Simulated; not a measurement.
# MoRu: from a trial structure to a relaxed crystal

All numbers below come from DFT PBE, scalar-relativistic, plane waves, PAW.

The start puts MoRu on the wurtzite structure type (P6_3mc, No. 186), with Mo in place of Zn, Ru in place of O, at a guessed volume.

Input of the last, converged step (default PAW datasets):

```yaml
crystal:
  lattice:
    - [4.2841518208, 0.0, 0.0]
    - [-2.1420759104, 3.7101843105, 0.0]
    - [0.0, 0.0, 4.9965325215]
  atoms:
    - { symbol: Mo, position: [0.3333333333, 0.6666666667, 0.75] }
    - { symbol: Mo, position: [0.6666666667, 0.3333333333, 0.25] }
    - { symbol: Ru, position: [0.3333333333, 0.6666666667, 0.25] }
    - { symbol: Ru, position: [0.6666666667, 0.3333333333, 0.75] }
basis:
  ecutwfc: 420
kpoints:
  mp_grid: { grid: [12, 12, 10] }
hamiltonian:
  xc: pbe
scf:
  occupations: { method: gaussian, width: 0.1 }
output:
  forces: true
  stress: true
  eigenvalues: true
relax:
  adjacent_minimum: "off"
  f_tol: 0.01
  max_steps: 80
  cell: { stress_tol: 0.05 }
```

Launched as:

```bash
dft run input.yaml --threads 1 --pin off --max-ram 2560MiB --backend cpu --events-out ev --progress --plain --runs-dir out
```

Time: 100 s on 1 thread of Arm Neoverse V2, on a shared host, peak memory 0.52 GiB.

End of the output:

```
SCF converged after 5 iterations
Free energy (F): -21665.306405 eV
Harris-Foulkes:  -21665.306405 eV  (|F-HF|=1.46e-11)
Internal energy: -21665.285719 eV  (E = F + TS)
E sigma→0 (E₀):  -21665.296062 eV
Entropy (-TS):   -0.020686 eV (-5.171 meV/atom)
Fermi energy:    15.267028 eV
--- Per-component energies (eV) ---
  E_band       = -635.448661
  E_kinetic    = 1912.785581
  E_local      = -6274.791360  (includes V_loc(G=0)·N_el)
  E_nonlocal   = 979.884571
  E_hartree    = 2207.282617
  E_xc         = -744.054777
  E_vxc        = -930.896570  (∫ρ·V_xc dr)
  E_paw        = -13327.503029  (= ΣΔE_a)
  E_vpaw       = -736.995894  (= ΣTr[D̂ρ^β])
  E_aug_tail   = -0.000265  (compensation charges beyond the density's cutoff)
  E_ewald      = -6418.889057
  E_smearing   = -0.020686  (= −TS)
  E_closure    = 0.000000  (closes the sum)
  Σ components = -21665.306405   (vs F -21665.306405, Δ=0.00e0)
--- Forces (eV/Å), atoms counted from 1 ---
  atom   1  Mo     0.00000000     0.00000000     0.00000000
  atom   2  Mo     0.00000000     0.00000000     0.00000000
  atom   3  Ru     0.00000000     0.00000000     0.00000000
  atom   4  Ru     0.00000000     0.00000000     0.00000000
  max |Σ_I F_I| component: 1.30e-16 eV/Å
--- Stress (GPa, compression-positive) ---
       -0.009432       0.000000       0.000000
        0.000000      -0.009432       0.000000
        0.000000       0.000000       0.012419
  P = ⅓ Tr σ = -0.0021 GPa (-0.021 kbar)
--- Relaxed structure (5 steps of the walk, 5 accepted, 1 SCFs on fresh bases) ---
  F+E_penalty+E_count = -21665.30640512 eV   max|allowed force component| = 3.099e-16 eV/Å   (the final SCF, on the basis selected at the relaxed cell)
  cell:  # Å, volume = 79.5266 Å³
    - [4.326657, 0.000000, 0.000000]
    - [-2.163329, 3.746995, 0.000000]
    - [0.000000, 0.000000, 4.905427]
  atoms:
    - { symbol: Mo, position: [0.333333, 0.666667, 0.750000] }
    - { symbol: Mo, position: [0.666667, 0.333333, 0.250000] }
    - { symbol: Ru, position: [0.333333, 0.666667, 0.250000] }
    - { symbol: Ru, position: [0.666667, 0.333333, 0.750000] }
```

Absolute energies hang on the potentials; compare differences alone.

The result has space group P6_3/mmc (No. 194). Around Mo lie 5 Ru at 2.45–2.50 Å; Ru is coordinated by 5 Mo at 2.45–2.50 Å.

Against the elements it lies at 1.03 eV/atom. Energies over the elements count from the elements' standard structures at the same level, with no empirical corrections.

For metals, differences of a few meV/atom aren't resolved.

A structure relaxed within its symmetry needn't be a true minimum.